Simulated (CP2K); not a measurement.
# DFTB2-UFF run of PH2 (SMILES [PH2])

Aim: the vertical doublet–quartet gap of PH2 at DFTB2-UFF, from 2 runs. 

The calculation is run with CP2K 2026.2.

8 further runs of the same task are left out: 6 that didn't finish, 2 set aside as unsound or not needed.

**1. Starting point**

PH2: 3 atoms, total charge 0, spin state doublet. As SMILES, `[PH2]`. The shape is that of a PBE0-D4/def2-TZVP optimisation.

Bond lengths: P1–H2 1.424 Å, P1–H3 1.424 Å. Angles: H2–P1–H3 91.5°.

**2. The energy at DFTB2-UFF**

run.inp reads:

```
&GLOBAL
 PROJECT_NAME run
 RUN_TYPE ENERGY
 PRINT_LEVEL MEDIUM
&END

&FORCE_EVAL
 METHOD QUICKSTEP
 &DFT
  CHARGE 0
  MULTIPLICITY 2
  UNRESTRICTED_KOHN_SHAM T
  &QS
   METHOD DFTB
   EPS_DEFAULT 1.0E-10
   &DFTB
    SELF_CONSISTENT T
    DISPERSION T
    &PARAMETER
     PARAM_FILE_PATH DFTB/scc
     PARAM_FILE_NAME scc_parameter
     UFF_FORCE_FIELD uff_table
    &END
   &END
  &END
  &POISSON
   PERIODIC NONE
   POISSON_SOLVER ANALYTIC
  &END
  &SCF
   SCF_GUESS ATOMIC
   EPS_SCF 1.0E-07
   MAX_SCF 150
   ADDED_MOS 2
   &DIAGONALIZATION
    ALGORITHM STANDARD
   &END
   &MIXING
    METHOD BROYDEN_MIXING
    ALPHA 0.3
    NBUFFER 8
   &END
   &SMEAR ON
    METHOD FERMI_DIRAC
    ELECTRONIC_TEMPERATURE [K] 300
    FIXED_MAGNETIC_MOMENT 1.0
   &END
  &END
  &PRINT
   &MOMENTS
    PERIODIC F
    REFERENCE COM
    MAX_MOMENT 1
   &END
   &MO ON
    ENERGIES T
    OCCUPATION_NUMBERS T
    NDIGITS 6
    &EACH
     QS_SCF 0
    &END
    ADD_LAST NUMERIC
   &END
   &HIRSHFELD OFF
   &END
  &END
 &END
 &SUBSYS
  &CELL
   ABC [angstrom] 13.2 13.8 12.7
   PERIODIC NONE
  &END
  &COORD
   UNIT bohr
   P      0.9934857    -0.5846246     0.4879462
   H      0.2166382     1.9870281     0.3340091
   H     -1.2101239    -1.4024036    -0.8219742
  &END
  &TOPOLOGY
   &CENTER_COORDINATES
   &END
  &END
 &END
&END
```

The run is started by

```bash
$ OMP_NUM_THREADS=1 cp2k.psmp -i run.inp > run.out 2>&1
```

What it wrote:

```text
CP2K| version string:                                       CP2K version 2026.2
[...]
 GLOBAL| Method name                                                        CP2K
[...]
 GLOBAL| Run type                                                         ENERGY
[...]
                             - Atoms:                                          3
[...]
                             - Spherical basis functions:                     11
[...]
 Number of electrons:                                                          4
[...]
     1 NoMix/Diag. 0.30E+00    0.0     1.16148005         3.7730250061  3.77E+00
[...]
    45 NoMix/Diag. 0.30E+00    0.0     0.00000009        -2.4697906592 -4.88E-15
  *** SCF run converged in    45 steps ***
[...]
  Fermi energy:                                                -0.15954795038909
[...]
 TB_DIPOLE| Moment [Debye]         -0.19903558       0.11712042      -0.09775712
 TB_DIPOLE| Derivative [a.u.]       0.00000000       0.00000000       0.00000000
[...]
 ENERGY| Total FORCE_EVAL ( QS ) energy [hartree]             -2.469790659227123
[...]
```

Wall time 0.32 s (1 thread of Arm Neoverse V1, shared host).

**3. The quartet at the same level**

mol.inp reads:

```
&GLOBAL
 PROJECT_NAME mol
 RUN_TYPE ENERGY
 PRINT_LEVEL MEDIUM
&END GLOBAL

&FORCE_EVAL
 METHOD QS
 &DFT
  MULTIPLICITY 4
  SPIN_POLARIZED T
  &QS
   METHOD DFTB
   EPS_DEFAULT 1.0E-10
   &DFTB
    SELF_CONSISTENT T
    DISPERSION T
    &PARAMETER
     PARAM_FILE_PATH DFTB/scc
     PARAM_FILE_NAME scc_parameter
     UFF_FORCE_FIELD uff_table
    &END PARAMETER
   &END DFTB
  &END QS
  &POISSON
   PERIODIC NONE
   POISSON_SOLVER ANALYTIC
  &END POISSON
  ! self-consistent field
  &SCF
   SCF_GUESS ATOMIC
   EPS_SCF 1.0E-07
   MAX_SCF 40
   &OT
    MINIMIZER CG
    PRECONDITIONER FULL_SINGLE_INVERSE
   &END OT
   &OUTER_SCF
    EPS_SCF 1.0E-07
    MAX_SCF 10
   &END OUTER_SCF
  &END SCF
  &PRINT
   &MOMENTS
    PERIODIC F
    REFERENCE COM
    MAX_MOMENT 1
   &END MOMENTS
   &MO_CUBES
    NLUMO 3
    NHOMO -1
    WRITE_CUBE F
   &END MO_CUBES
   &HIRSHFELD OFF
   &END HIRSHFELD
  &END PRINT
 &END DFT
 ! structure
 &SUBSYS
  ! box in angstrom
  &CELL
   ABC 13.2 13.8 12.7
   PERIODIC NONE
  &END CELL
  &COORD
   UNIT bohr
   P      0.9934857    -0.5846246     0.4879462
   H      0.2166382     1.9870281     0.3340091
   H     -1.2101239    -1.4024036    -0.8219742
  &END COORD
  &TOPOLOGY
   &CENTER_COORDINATES
   &END CENTER_COORDINATES
  &END TOPOLOGY
 &END SUBSYS
&END FORCE_EVAL
```

The run is started by

```bash
$ OMP_NUM_THREADS=1 cp2k.psmp -i mol.inp -o mol.out
```

What it wrote:

```text
CP2K| version string:                                       CP2K version 2026.2
[...]
 GLOBAL| Method name                                                        CP2K
[...]
 GLOBAL| Run type                                                         ENERGY
[...]
                             - Atoms:                                          3
[...]
                             - Spherical basis functions:                     11
[...]
 Number of electrons:                                                          5
[...]
     1 OT CG       0.80E-01    0.0     0.16318913        -1.6516962660 -1.65E+00
[...]
    38 OT CG       0.18E+00    0.0     0.00000008        -2.2505632601 -2.10E-13
  *** SCF run converged in    38 steps ***
[...]
 TB_DIPOLE| Moment [Debye]         -0.36734650       0.21616167      -0.18042365
 TB_DIPOLE| Derivative [a.u.]       0.00000000       0.00000000       0.00000000
 *** WARNING in qs_scf_post_tb.F:608 :: Printing of MO cube files not ***
 *** implemented for TB methods.                                      ***
 ENERGY| Total FORCE_EVAL ( QS ) energy [hartree]             -2.250563260124893
[...]
```

Wall time 0.93 s (1 thread of Arm Neoverse V1, shared host).

**4. What came out**

At DFTB2-UFF:

| quantity | value |
| --- | --- |
| doublet: total energy | -2.46979 Eh |
| doublet: dipole moment (from atomic charges alone) | 0.25 D |
| doublet: HOMO energy (highest over α and β) | -5.44 eV |
| doublet: LUMO energy (lowest over α and β) | -5.44 eV |
| doublet: dispersion energy | 16.37 kJ/mol |
| quartet: total energy | -2.25056 Eh |
| quartet: dipole moment (from atomic charges alone) | 0.46 D |
| quartet: dispersion energy | 16.37 kJ/mol |
| vertical energy of the quartet above the doublet | 5.965 eV |

**Reading.** The method runs without spin polarisation, so open shells lack the exchange term that lowers high spin: such gaps come out too high and can have the wrong sign. At this shape the quartet lies 5.97 eV (576 kJ/mol) above the doublet. The dipole (doublet) comes from point charges on the atoms alone, without atomic dipoles, so it is partial. The dipole (quartet) comes from point charges on the atoms alone, without atomic dipoles, so it is partial.
